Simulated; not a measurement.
Isomers of C₆H₈, relaxed with PBE0-D4/def2-TZVP; electronic energies, one conformer each and not always the lowest. Functionals use def2-TZVPP; CBS adds triple-zeta CCSD(T) − MP2 to the MP2 limit of def2-TZVPP and def2-QZVPP.

(1) Order them by energy at frozen-core CCSD(T)/CBS, lowest first. (Estimate.)
A. `C1=C[C@H]2C[C@H]2C1`
B. `CC=C=C=CC`
C. `C1CC2=C1CC2`
D. `C=CCC#CC`
E. `C1=CCCC=C1`
F. `C=C1C=CCC1`
G. `CC1=CCC=C1`

(2) How do PBE0-D4, B3LYP-D4, PBE-D4, HF/CBS(def2) place them (kJ/mol, against `CC1=CCC=C1`)? (An estimate is asked.)

Answers

(1) G (0.0 kJ/mol), E (4.9 kJ/mol), F (10.8 kJ/mol), A (53.9 kJ/mol), D (141.6 kJ/mol), B (166.4 kJ/mol), C (282.2 kJ/mol).

(2) The program gave:
```csv
isomer,PBE0-D4,B3LYP-D4,PBE-D4,HF/CBS(def2)
`C1CC2=C1CC2`,273.2,294.9,269.8,308.3
`C1=C[C@H]2C[C@H]2C1`,45.8,65.8,53.6,62.3
`CC=C=C=CC`,167.3,139.1,144.7,158.4
`C=CCC#CC`,162.6,136.4,155.2,114.5
`C=C1C=CCC1`,11.6,8.0,11.1,3.6
`C1=CCCC=C1`,9.2,4.3,10.2,2.1
```

B3LYP here is the variant with VWN-RPA as its local correlation; programs differ in this.

Wall times of runs on species here: CCSD(T)/def2-TZVPP single point (7 runs), 15 s to 24 min each. They ran on 2 to 4 threads of various AMD EPYC, Arm Neoverse and Intel Xeon processors (where recorded), plus one NVIDIA H100 GPU for 2 of the runs. Some shared hosts and GPUs; development build.
